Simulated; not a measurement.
Born–Oppenheimer molecular dynamics of BH₆P (8 atoms, charge 0, multiplicity 1). It starts at the highest image of a converged band. Of that band: The profile has 2 maxima (images 2, 4) with wells between them (image 3): this band takes more than one step, which may be the mechanism or a detour left from its start path. A vibrational analysis at the climbing image gives one clearly imaginary mode, 633i cm⁻¹: a first-order saddle point.

Level of theory: RKS PBE-D4/def2-mTZVP.

```
ensemble                      : NVE (velocity Verlet)
time step                     : 0.5 fs
steps asked                   : 200
starting velocities drawn for : 300 K
seed                          : 11644
```

Frames 2.5 fs apart, positions in Å, forces in eV/Å.

Velocities at 10.0 fs (Å/ps):

```
B 1.55 10.69 -1.25
H -5.14 9.76 4.86
H -9.87 -2.10 -5.33
H 1.23 -12.02 -14.13
P 0.17 -3.25 1.47
H -2.27 10.09 -0.21
H -4.34 -9.02 -0.81
H -1.60 -11.31 -16.11
```

```xyz
8
Properties=species:S:1:pos:R:3:forces:R:3 time_fs=10.0 energy_less_start_eV=0.083 T=194
B -0.060 -0.202 0.172 1.47 1.18 0.06
H 0.025 0.619 1.141 0.03 -0.67 -0.57
H 0.918 -0.111 -0.607 -1.01 -0.19 0.51
H -1.196 -0.259 -0.102 -0.69 -0.09 -0.43
P -0.107 -2.393 0.867 -0.11 -0.67 0.18
H -0.190 -2.671 -0.532 -0.02 0.35 -0.09
H 1.303 -2.550 0.848 0.33 -0.38 0.10
H 0.249 -0.940 1.216 -0.02 0.46 0.23
8
Properties=species:S:1:pos:R:3:forces:R:3 time_fs=12.5 energy_less_start_eV=-0.019 T=324
B -0.053 -0.172 0.169 -0.11 0.90 0.02
H 0.013 0.624 1.135 0.03 -0.47 -0.45
H 0.868 -0.121 -0.608 -0.23 -0.06 0.03
H -1.209 -0.291 -0.148 0.05 0.04 -0.15
P -0.107 -2.402 0.871 -0.10 -0.65 0.16
H -0.196 -2.635 -0.535 0.00 0.31 -0.06
H 1.303 -2.583 0.849 0.29 -0.34 0.08
H 0.246 -0.956 1.184 0.07 0.28 0.37
8
Properties=species:S:1:pos:R:3:forces:R:3 time_fs=15.0 energy_less_start_eV=-0.040 T=352
B -0.047 -0.137 0.166 -1.85 -0.03 -0.24
H 0.003 0.603 1.106 0.07 0.28 0.27
H 0.807 -0.135 -0.609 0.87 0.04 -0.75
H -1.219 -0.320 -0.203 0.67 0.23 0.20
P -0.107 -2.412 0.875 0.25 -0.47 0.12
H -0.202 -2.581 -0.541 0.04 0.23 0.02
H 1.318 -2.637 0.855 -0.11 -0.19 0.06
H 0.246 -0.956 1.174 0.08 -0.08 0.32
8
Properties=species:S:1:pos:R:3:forces:R:3 time_fs=17.5 energy_less_start_eV=-0.057 T=374
B -0.050 -0.102 0.162 -1.46 -0.70 -1.07
H -0.002 0.599 1.092 0.10 0.80 0.77
H 0.790 -0.146 -0.648 0.69 0.13 -0.38
H -1.193 -0.336 -0.247 0.47 0.32 0.33
P -0.106 -2.423 0.879 0.48 -0.34 0.10
H -0.205 -2.514 -0.546 0.09 0.13 0.11
H 1.327 -2.702 0.864 -0.41 -0.03 0.02
H 0.251 -0.960 1.181 0.04 -0.32 0.12
8
Properties=species:S:1:pos:R:3:forces:R:3 time_fs=20.0 energy_less_start_eV=-0.103 T=433
B -0.060 -0.071 0.151 0.39 -0.27 -0.98
H -0.002 0.636 1.118 0.09 0.30 0.07
H 0.811 -0.149 -0.708 -0.16 0.28 0.61
H -1.143 -0.334 -0.273 -0.41 0.20 0.13
P -0.104 -2.434 0.884 0.34 -0.31 0.13
H -0.203 -2.439 -0.544 0.12 0.02 0.14
H 1.314 -2.768 0.874 -0.34 0.07 -0.03
H 0.258 -0.982 1.196 -0.02 -0.29 -0.08
8
Properties=species:S:1:pos:R:3:forces:R:3 time_fs=22.5 energy_less_start_eV=-0.064 T=384
B -0.069 -0.041 0.136 1.44 0.46 -0.17
H 0.003 0.691 1.147 0.04 -0.37 -0.77
H 0.826 -0.136 -0.734 -0.46 0.33 0.94
H -1.116 -0.320 -0.291 -1.03 0.05 -0.05
P -0.102 -2.446 0.889 -0.15 -0.37 0.16
H -0.195 -2.362 -0.534 0.12 -0.10 0.09
H 1.281 -2.832 0.883 0.05 0.07 -0.07
H 0.264 -1.021 1.206 -0.02 -0.08 -0.13
8
Properties=species:S:1:pos:R:3:forces:R:3 time_fs=25.0 energy_less_start_eV=-0.105 T=436
B -0.071 -0.009 0.120 0.49 0.51 0.21
H 0.011 0.727 1.134 -0.01 -0.52 -0.83
H 0.817 -0.104 -0.708 -0.06 0.23 0.45
H -1.144 -0.302 -0.309 -0.36 0.18 0.18
P -0.101 -2.459 0.894 -0.61 -0.43 0.12
H -0.180 -2.292 -0.519 0.10 -0.23 0.00
H 1.251 -2.890 0.887 0.41 0.05 -0.08
H 0.269 -1.065 1.209 0.04 0.21 -0.05
8
Properties=species:S:1:pos:R:3:forces:R:3 time_fs=27.5 energy_less_start_eV=-0.113 T=446
B -0.070 0.026 0.104 -1.19 0.04 0.12
H 0.019 0.734 1.076 0.00 -0.03 0.01
H 0.807 -0.059 -0.657 0.74 0.03 -0.49
H -1.192 -0.273 -0.318 0.54 0.32 0.39
P -0.100 -2.473 0.899 -0.58 -0.47 0.03
H -0.158 -2.236 -0.504 0.07 -0.34 -0.07
H 1.244 -2.946 0.887 0.33 0.13 -0.07
H 0.276 -1.096 1.210 0.10 0.33 0.08
8
Properties=species:S:1:pos:R:3:forces:R:3 time_fs=30.0 energy_less_start_eV=-0.079 T=403
B -0.075 0.061 0.089 -1.24 -0.48 -0.62
H 0.026 0.741 1.020 0.05 0.63 1.05
H 0.836 -0.011 -0.631 0.63 -0.10 -0.64
H -1.212 -0.226 -0.305 0.68 0.22 0.25
P -0.100 -2.488 0.905 -0.16 -0.35 -0.05
H -0.133 -2.199 -0.492 0.01 -0.41 -0.08
H 1.254 -2.993 0.883 -0.05 0.30 -0.04
H 0.289 -1.109 1.214 0.08 0.19 0.13
8
Properties=species:S:1:pos:R:3:forces:R:3 time_fs=32.5 energy_less_start_eV=-0.103 T=433
B -0.086 0.093 0.071 0.65 0.05 -0.42
H 0.037 0.780 1.019 0.01 0.31 0.68
H 0.898 0.031 -0.640 -0.44 -0.11 -0.02
H -1.196 -0.167 -0.278 -0.08 -0.09 -0.16
P -0.101 -2.503 0.910 0.20 -0.04 -0.09
H -0.106 -2.187 -0.485 -0.04 -0.41 -0.06
H 1.263 -3.022 0.876 -0.28 0.39 0.00
H 0.307 -1.112 1.226 -0.02 -0.09 0.07
8
Properties=species:S:1:pos:R:3:forces:R:3 time_fs=35.0 energy_less_start_eV=-0.050 T=366
B -0.094 0.126 0.051 2.09 0.94 0.68
H 0.047 0.835 1.056 -0.11 -0.45 -0.37
H 0.936 0.067 -0.651 -1.01 -0.11 0.28
H -1.185 -0.113 -0.260 -0.80 -0.33 -0.47
P -0.101 -2.519 0.915 0.23 0.27 -0.11
H -0.082 -2.199 -0.482 -0.11 -0.35 -0.03
H 1.257 -3.029 0.870 -0.16 0.30 0.05
H 0.323 -1.120 1.242 -0.14 -0.28 -0.02
8
Properties=species:S:1:pos:R:3:forces:R:3 time_fs=37.5 energy_less_start_eV=-0.072 T=394
B -0.091 0.164 0.035 1.03 1.01 1.18
H 0.051 0.866 1.074 -0.15 -0.67 -0.75
H 0.918 0.096 -0.649 -0.61 -0.14 0.00
H -1.213 -0.077 -0.269 -0.11 -0.20 -0.29
P -0.101 -2.534 0.920 -0.02 0.43 -0.12
H -0.065 -2.231 -0.480 -0.17 -0.24 -0.03
H 1.243 -3.018 0.867 0.21 0.09 0.10
H 0.331 -1.143 1.257 -0.19 -0.27 -0.08
```

Of the whole run (100 fs, mean temperature of the second half 369 K): The conserved energy stayed within 0.15 meV per atom of its start (net change 0.056 meV per atom), so the integration is sound. A run of 0.1 ps of so small a system gives no equilibrium averages. The orbitals stay closed-shell, which can raise the energy where a bond breaks towards radicals; this wasn't checked here.

The run took 3.8 min on 1 thread of Arm Neoverse V2 (shared host), peak memory 0.096 GiB.
